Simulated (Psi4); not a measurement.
# PBE0/def2-TZVPP run of H2O2 (hydrogen peroxide)

Aim: the vertical ionisation energy of H2O2 (hydrogen peroxide) at PBE0/def2-TZVPP, from 2 runs. 

Program for the calculation: Psi4 1.11.

**1. The structure to begin with**

H2O2: 4 atoms, total charge 0, spin state singlet. As SMILES, `OO`. The shape is that of a PBE0-D4/def2-TZVP optimisation.

Bond lengths: O1–O2 1.426 Å, O1–H3 0.965 Å, O2–H4 0.965 Å. Angles: O1–O2–H4 101.1°, O2–O1–H3 101.1°.

**2. Energy and forces at PBE0/def2-TZVPP**

The input, input.in:

```
memory 1600 mb

molecule mol {
  0 1
  O     -0.486800    -0.581100     0.030600
  O      0.048300     0.728400     0.206900
  H      0.186400    -1.117000     0.467400
  H      0.252100     0.969800    -0.704900
  symmetry c1
  no_reorient
  no_com
}

set basis def2-TZVPP
set reference rks
set puream true
set e_convergence 1e-09
set d_convergence 1e-08
set scf_type pk
set dft_radial_points 99
set dft_spherical_points 590

gradient('pbe0')
```

Run with:

```sh
psi4 -i input.in -o input.out -n 1
```

input.out:

```text
[...]
  Running in c1 symmetry.
[...]
  Nuclear repulsion =   37.283118773714371
[...]
  Multiplicity = 1
[...]
  Nalpha       = 9
  Nbeta        = 9
[...]
    Number of basis functions: 90
[...]
   @RKS iter   1:  -151.36729604026408   -3.80472e-01   5.58450e-03 DIIS/ADIIS
[...]
   @RKS iter  10:  -151.45801257161131   -5.62750e-12   5.33764e-09 DIIS
[...]
    Orbital Energies [Eh]
    ---------------------
    Doubly Occupied:
       1A    -19.264884     2A    -19.264820     3A     -1.162443
       4A     -0.924898     5A     -0.559259     6A     -0.516635
       7A     -0.446490     8A     -0.338469     9A     -0.298868
[...]
  @RKS Final Energy:  -151.45801257161131
   => Energetics <=
    Nuclear Repulsion Energy =             37.2831187737143708
    One-Electron Energy =                -282.3495155237255858
    Two-Electron Energy =                 107.0427345960391534
    DFT Exchange-Correlation Energy =     -13.4343504176392123
    Empirical Dispersion Energy =           0.0000000000000000
    VV10 Nonlocal Energy =                  0.0000000000000000
    Total Energy =                       -151.4580125716112775
[...]
 Multipole Moments:
 ------------------------------------------------------------------------------------
     Multipole            Electronic (a.u.)      Nuclear  (a.u.)        Total (a.u.)
 ------------------------------------------------------------------------------------
 L = 1.  Multiply by 2.5417464519 to convert [e a0] to [Debye]
 Dipole X            :          6.3985121           -5.8005143            0.5979977
 Dipole Y            :         -2.1494774            1.9486856           -0.2007918
 Dipole Z            :         -3.4655431            3.1416697           -0.3238734
 Magnitude           :                                                    0.7090928
[...]
  -Total Gradient:
     Atom            X                  Y                   Z
    ------   -----------------  -----------------  -----------------
       1       -0.001580603675     0.001428390409    -0.001165405650
       2       -0.000455416485    -0.000736589972     0.002275685962
       3        0.001619599932    -0.001318345596     0.001161761248
       4        0.000416363522     0.000626564600    -0.002272011929
[...]
```

Wall time 14 s (1 thread of AMD EPYC 7B13 (Zen 3), shared host); peak memory 0.88 GiB.

**3. The doublet cation at the same level**

The input, h2o2.inp:

```
memory 1600 MB

molecule molecule1 {
  1 2
  O     -0.486800    -0.581100     0.030600
  O      0.048300     0.728400     0.206900
  H      0.186400    -1.117000     0.467400
  H      0.252100     0.969800    -0.704900
  symmetry c1
}

set reference uks
set puream true
set e_convergence 1e-09
set d_convergence 1e-08
set scf_type pk
set dft_radial_points 99
set dft_spherical_points 590
set maxiter 200

e, wfn = gradient("pbe0/def2-TZVPP", return_wfn=True)
oeprop(wfn, "QUADRUPOLE", "DIPOLE", "MAYER_INDICES", title="PBE0")
print_variables()
```

Run with:

```sh
psi4 -n 1 h2o2.inp h2o2.out
```

h2o2.out:

```text
[...]
  Running in c1 symmetry.
[...]
  Nuclear repulsion =   37.283118773714371
[...]
  Multiplicity = 2
[...]
  Nalpha       = 9
  Nbeta        = 8
[...]
    Number of basis functions: 90
[...]
   @UKS iter   1:  -151.02010812756271   -3.32846e-02   2.47339e-03 ADIIS/DIIS
[...]
   @UKS iter  11:  -151.03795652675649   -5.48539e-12   4.03760e-09 DIIS
[...]
   @S^2 Observed:                7.544954456E-01
[...]
    Orbital Energies [Eh]
    ---------------------
    Alpha Occupied:
       1A    -19.713194     2A    -19.713127     3A     -1.582342
       4A     -1.340040     5A     -0.962579     6A     -0.907222
       7A     -0.868775     8A     -0.744557     9A     -0.742805
    Alpha Virtual:
      10A     -0.353042    11A     -0.226985    12A     -0.183482
      13A      0.092531    14A      0.103658    15A      0.106685
      16A      0.115671    17A      0.151442    18A      0.189251
      19A      0.238448    20A      0.258156    21A      0.304522
      22A      0.360009    23A      0.388686    24A      0.436684
      25A      0.505740    26A      0.592503    27A      0.918218
[...]
  @UKS Final Energy:  -151.03795652675649
   => Energetics <=
    Nuclear Repulsion Energy =             37.2831187737143708
    One-Electron Energy =                -275.1360891281790373
    Two-Electron Energy =                  99.9334001932056850
    DFT Exchange-Correlation Energy =     -13.1183863654974804
    Empirical Dispersion Energy =           0.0000000000000000
    VV10 Nonlocal Energy =                  0.0000000000000000
    Total Energy =                       -151.0379565267564885
[...]
  -Total Gradient:
     Atom            X                  Y                   Z
    ------   -----------------  -----------------  -----------------
       1       -0.021600965012    -0.083400874723     0.026956174797
       2        0.009934766306     0.087321810594    -0.020632644286
       3       -0.005605284619     0.015664725966    -0.035206196258
       4        0.017271404247    -0.019585634839     0.028882707577
[...]
 Multipole Moments:
 ------------------------------------------------------------------------------------
     Multipole            Electronic (a.u.)      Nuclear  (a.u.)        Total (a.u.)
 ------------------------------------------------------------------------------------
 L = 1.  Multiply by 2.5417464519 to convert [e a0] to [Debye]
 Dipole X            :         -0.1248820            0.7731780            0.6482960
 Dipole Y            :          0.0419449           -0.2596362           -0.2176912
 Dipole Z            :          0.0676524           -0.4187680           -0.3511156
 Magnitude           :                                                    0.7687388
 L = 2.  Multiply by 1.3450342976 to convert [e a0^2] to [Debye ang]
 Quadrupole XX       :        -12.1906894            5.3516746           -6.8390148
 Quadrupole XY       :         -9.9141849            9.8329006           -0.0812843
[...]
```

Run time: 20 s. Hardware: 1 thread of AMD EPYC 7B13 (Zen 3), shared host; peak memory 0.88 GiB.

**4. Outcome**

Level: PBE0/def2-TZVPP.

```
                                          quantity          value
                        singlet H2O2: total energy  -151.45801 Eh
                       singlet H2O2: dipole moment         1.80 D
                         singlet H2O2: HOMO energy       -8.13 eV
                         singlet H2O2: LUMO energy        0.72 eV
                       singlet H2O2: HOMO–LUMO gap        8.85 eV
            singlet H2O2: largest force on an atom     0.125 eV/Å
                      doublet cation: total energy  -151.03796 Eh
doublet cation: HOMO energy (highest over α and β)      -18.97 eV
 doublet cation: LUMO energy (lowest over α and β)      -14.78 eV
                              doublet cation: ⟨S²⟩          0.754
          doublet cation: largest force on an atom     4.642 eV/Å
vertical ionisation energy (to the doublet cation)      11.430 eV
```

What this shows: Removing an electron at fixed nuclei costs 11.43 eV (1103 kJ/mol). The negative HOMO energy of the first species, 8.13 eV, lies 3.30 eV below that difference.
